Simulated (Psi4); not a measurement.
# UB3LYP/6-31G(d) (spherical functions) run of HO2 (hydroperoxy)

Aim: the vertical ionisation energy of HO2 (hydroperoxy) at UB3LYP/6-31G* (spherical functions), from 2 runs. 

Program for the calculation: Psi4 1.11.

## 1. The system as given

The species is HO2 (3 atoms), meant as a doublet with charge 0. As SMILES, `[O]O`. Geometry: relaxed at PBE0-D4/def2-TZVP.

Bond lengths: O1–O2 1.309 Å, O2–H3 0.975 Å. Angles: O1–O2–H3 105.8°.

## 2. Energy and gradient at UB3LYP/6-31G(d) (spherical functions)

Contents of run.py:

```python
import numpy as np
from ase.calculators.psi4 import Psi4
from ase import Atoms

mol = Atoms(['O', 'O', 'H'], positions=[
    [-0.355150, 0.941950, -0.088650],
    [-0.244540, -0.359400, -0.172440],
    [0.599690, -0.582550, 0.261090],
])
calc = Psi4(atoms=mol, method='b3lyp', basis='6-31G*', memory='1600MB', num_threads=1, charge=0, multiplicity=2, label='calc', reference='uks')
calc.psi4.set_options({'puream': True, 'e_convergence': 1e-09, 'd_convergence': 1e-08, 'scf_type': 'pk', 'dft_radial_points': 99, 'dft_spherical_points': 590, 'maxiter': 100})
mol.calc = calc

forces = mol.get_forces()
print(f'energy: {mol.get_potential_energy():.6f} eV')
print('forces / eV A^-1')
print(np.round(forces, 5))
```

Run with:

```sh
$ python run.py
```

calc.dat, cut to the lines that bear on the results:

```text
[...]
  Running in c1 symmetry.
[...]
  Nuclear repulsion =   32.530556905833272
[...]
  Multiplicity = 2
[...]
  Nalpha       = 9
  Nbeta        = 8
[...]
    Number of basis functions: 30
[...]
   @UKS iter   1:  -150.84569718002061   -3.20076e-01   1.10019e-02 ADIIS/DIIS
[...]
   @UKS iter  12:  -150.89530098166549   -7.67386e-13   4.98751e-09 DIIS
[...]
   @S^2 Observed:                7.526312886E-01
[...]
    Orbital Energies [Eh]
    ---------------------
    Alpha Occupied:
       1A    -19.266253     2A    -19.222015     3A     -1.207207
       4A     -0.867647     5A     -0.564357     6A     -0.494300
       7A     -0.478398     8A     -0.292457     9A     -0.287575
    Alpha Virtual:
      10A      0.044991    11A      0.137549    12A      0.732717
      13A      0.795696    14A      0.802586    15A      0.872520
      16A      0.912255    17A      0.917746    18A      0.979976
      19A      1.154247    20A      1.441729    21A      1.476268
      22A      1.512557    23A      1.567470    24A      1.768229
      25A      1.882540    26A      2.215471    27A      2.442146
[...]
  @UKS Final Energy:  -150.89530098166549
   => Energetics <=
    Nuclear Repulsion Energy =             32.5305569058332722
    One-Electron Energy =                -271.8725384703386112
    Two-Electron Energy =                 102.5618595145016485
    DFT Exchange-Correlation Energy =     -14.1151789316618093
    Empirical Dispersion Energy =           0.0000000000000000
    VV10 Nonlocal Energy =                  0.0000000000000000
    Total Energy =                       -150.8953009816654856
[...]
 Multipole Moments:
 ------------------------------------------------------------------------------------
     Multipole            Electronic (a.u.)      Nuclear  (a.u.)        Total (a.u.)
 ------------------------------------------------------------------------------------
 L = 1.  Multiply by 2.5417464519 to convert [e a0] to [Debye]
 Dipole X            :         -0.1560072            0.8172667            0.6612594
 Dipole Y            :          0.2651108           -0.7939080           -0.5287972
 Dipole Z            :         -0.0553710            0.3558174            0.3004464
 Magnitude           :                                                    0.8984200
[...]
  -Total Gradient:
     Atom            X                  Y                   Z
    ------   -----------------  -----------------  -----------------
       1        0.001696058291    -0.020442778398    -0.001338774030
       2        0.005936283051     0.018488256638     0.005265093191
       3       -0.007632916440     0.001954379536    -0.003926647005
[...]
```

Standard output:

```text
energy: -4106.070284 eV
forces / eV A^-1
[[-0.08721  1.05121  0.06884]
 [-0.30526 -0.9507  -0.27074]
 [ 0.3925  -0.1005   0.20192]]
```

It took 6.3 s on 1 thread of AMD EPYC 9R14 (Zen 4), shared host; peak memory 0.36 GiB.

## 3. The singlet cation at the same level

Contents of run.py:

```python
import psi4

psi4.set_memory('1600 MB')
psi4.set_num_threads(1)
psi4.set_output_file('psi4.out', False)

mol = psi4.geometry("""
1 1
O     -0.355150     0.941950    -0.088650
O     -0.244540    -0.359400    -0.172440
H      0.599690    -0.582550     0.261090
symmetry c1
""")

psi4.set_options({
    'basis': '6-31G*',
    'puream': True,
    'e_convergence': 1e-09,
    'd_convergence': 1e-08,
    'scf_type': 'pk',
    'dft_radial_points': 99,
    'dft_spherical_points': 590,
})

energy_value = psi4.gradient("b3lyp")
print('gradient / Eh bohr^-1')
print(energy_value.np.round(6))
```

Run with:

```sh
$ python run.py
```

psi4.out, cut to the lines that bear on the results:

```text
[...]
  Running in c1 symmetry.
[...]
  Nuclear repulsion =   32.530556905833272
[...]
  Multiplicity = 1
[...]
  Nalpha       = 8
  Nbeta        = 8
[...]
    Number of basis functions: 30
[...]
   @RKS iter   1:  -150.42795133206590    9.76702e-02   7.00350e-03 DIIS/ADIIS
[...]
   @RKS iter  10:  -150.44662738162489   -9.37916e-13   1.96734e-09 DIIS
[...]
    Orbital Energies [Eh]
    ---------------------
    Doubly Occupied:
       1A    -19.749396     2A    -19.731182     3A     -1.646145
       4A     -1.285184     5A     -0.985471     6A     -0.903022
       7A     -0.885597     8A     -0.716228
[...]
  @RKS Final Energy:  -150.44662738162489
   => Energetics <=
    Nuclear Repulsion Energy =             32.5305569058332722
    One-Electron Energy =                -264.2963176572823158
    Two-Electron Energy =                  95.0308465210471951
    DFT Exchange-Correlation Energy =     -13.7117131512230319
    Empirical Dispersion Energy =           0.0000000000000000
    VV10 Nonlocal Energy =                  0.0000000000000000
    Total Energy =                       -150.4466273816248645
[...]
 Multipole Moments:
 ------------------------------------------------------------------------------------
     Multipole            Electronic (a.u.)      Nuclear  (a.u.)        Total (a.u.)
 ------------------------------------------------------------------------------------
 L = 1.  Multiply by 2.5417464519 to convert [e a0] to [Debye]
 Dipole X            :         -0.0241831            0.8880226            0.8638394
 Dipole Y            :          0.2514058           -0.7976444           -0.5462386
 Dipole Z            :          0.0000000            0.0000000            0.0000000
 Magnitude           :                                                    1.0220544
[...]
  -Total Gradient:
     Atom            X                  Y                   Z
    ------   -----------------  -----------------  -----------------
       1       -0.002720156897     0.100768957626    -0.000000000000
       2        0.040026714264    -0.111917216852     0.000000000000
       3       -0.037307242150     0.011148162543     0.000000000000
[...]
```

The script printed:

```text
gradient / Eh bohr^-1
[[-0.00272   0.100769 -0.      ]
 [ 0.040027 -0.111917  0.      ]
 [-0.037307  0.011148  0.      ]]
```

It took 4.2 s on 1 thread of AMD EPYC 9R14 (Zen 4), shared host; peak memory 0.35 GiB.

## 4. Summary of results

At UB3LYP/6-31G* (spherical functions):

```
                                          quantity          value
                         doublet HO2: total energy  -150.89530 Eh
                        doublet HO2: dipole moment         2.28 D
   doublet HO2: HOMO energy (highest over α and β)       -7.31 eV
    doublet HO2: LUMO energy (lowest over α and β)       -2.93 eV
                                 doublet HO2: ⟨S²⟩          0.753
             doublet HO2: largest force on an atom     1.057 eV/Å
                      singlet cation: total energy  -150.44663 Eh
                       singlet cation: HOMO energy      -19.49 eV
                       singlet cation: LUMO energy      -16.42 eV
                     singlet cation: HOMO–LUMO gap        3.07 eV
          singlet cation: largest force on an atom     6.112 eV/Å
vertical ionisation energy (to the singlet cation)      12.209 eV
```

What this shows: Removing an electron at fixed nuclei costs 12.21 eV (1178 kJ/mol). The largest force (doublet HO2) is 1.06 eV/Å: the shape isn't a stationary point for this species at this level. Only the singlet of the ionised species was computed; a triplet could lie lower.
